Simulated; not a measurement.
acetic acid cation (C₂H₄O₂), SMILES CC(=O)O (connectivity only; charge and spin as stated), charge +1, multiplicity 2.

Coordinates come from a B3LYP-D3(BJ)/def2-SVP optimisation. The spin state was assumed, not searched. The values are those of a single conformer.

Two levels are set side by side: PBE/def2-SVPD and CAM-B3LYP/def2-SVPD. Energy differences of separate SCF runs at the same geometry; the states with an electron removed or added have multiplicity 3 and 1. Differences are taken from unrounded values.

```
quantity                         CAM-B3LYP    PBE  PBE minus CAM-B3LYP
-------------------------------  ---------  -----  -------------------
vertical ionisation energy (eV)      20.26  19.63                -0.63
vertical electron affinity (eV)      10.30  10.05                -0.25
```
